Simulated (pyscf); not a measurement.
Single points on ωB97X-D3(BJ)/def2-SVP structures (PySCF, gas phase).

Task: For H₂N–SiH(NH₂)–I + H• → H₂N–Si•(NH₂)–I + H₂, a hydrogen abstraction (doublet surface; H–Si broken, H–H formed), PBE/def2-TZVP gives ΔE‡ = -4.2 kJ/mol and ΔE = -71.4 kJ/mol (zero: the separated reactants). In which direction and how far do B3LYP-D3(BJ)/def2-TZVP, M06-2X/def2-TZVP, ωB97M-D3(BJ)/def2-TZVP move these?

Result: B3LYP-D3(BJ): ΔE‡ = -3.7 kJ/mol, ΔE = -73.4 kJ/mol; M06-2X: ΔE‡ = 20.3 kJ/mol, ΔE = -63.6 kJ/mol; ωB97M-D3(BJ): ΔE‡ = 16.8 kJ/mol, ΔE = -51.4 kJ/mol. PBE's barrier matches one of them and lies within 24.4 kJ/mol of the others. Its reaction energy lies among theirs. At PBE, B3LYP-D3(BJ) this geometry lies under the reactants; that is no barrier but a single point on another level's saddle; such a level's own saddle, if it has one, lies nearer that side and is low. One saddle was located; it need not be the lowest between these sides. The angle at the transferred H is 174°. Elements past Kr carry the def2 core potentials, without spin-orbit coupling.
